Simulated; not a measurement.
# H2N2S: the cost of one run

Program: an electronic-structure code, Gaussian basis. Level of theory: PBE0-D4 structure, single points in def2-TZVPPD. These are calculated values, not measurements.

Levels: PBE-D4, revPBE-D4, BLYP-D4, r2SCAN-D4, B97M-V, PBE0-D4, B3LYP-D4, HSE06-D4, wB97X-V, wB97M-V, B2PLYP, Hartree-Fock, MP2, CCSD, CCSD(T). The reference is CCSD(T) extrapolated to the basis limit.

Cores are frozen in the correlated methods. B3LYP uses VWN-RPA correlation. B2PLYP carries no dispersion term here.

## (1) The starting structure

The pair, from a GFN2-xTB docking trial: 5 atoms, charge 0, spin multiplicity 1.

Atoms are counted from 1 here; the program's logs count them from 0.

Bond lengths: S1–H2 1.327 Å, S1–H3 1.326 Å, N4–N5 1.098 Å. Angles: H2–S1–H3 92.4°.

As a file:

```xyz
5

S     0.5104   -0.1143   -1.1795
H     0.2129    0.8429   -2.0497
H    -0.6743   -0.6922   -1.3266
N     0.1233   -0.4889    2.5191
N    -0.1723    0.4524    2.0367
```

Atoms 1 to 3 are fragment A (H2S), the rest fragment B (N2).

## (2) A first relaxation in a small basis

pre/in.yaml

```yaml
crystal:
  periodic: [false, false, false]
  atoms:
    - {symbol: S, position_ang: [0.510400, -0.114300, -1.179500]}
    - {symbol: H, position_ang: [0.212900, 0.842900, -2.049700]}
    - {symbol: H, position_ang: [-0.674300, -0.692200, -1.326600]}
    - {symbol: N, position_ang: [0.123300, -0.488900, 2.519100]}
    - {symbol: N, position_ang: [-0.172300, 0.452400, 2.036700]}
basis:
  gaussian: {orbitals: def2-SVP}
hamiltonian: {xc: pbe, dispersion: d4}
relax: {f_tol: 0.03, max_steps: 250}
```

Command:

```sh
dft run in.yaml --threads 2 --pin off --events-out ev --progress --plain --max-ram 5222MiB
```

**Question.** How long does this run take on 2 threads of Arm Neoverse V1, shared host?

About 15 s.
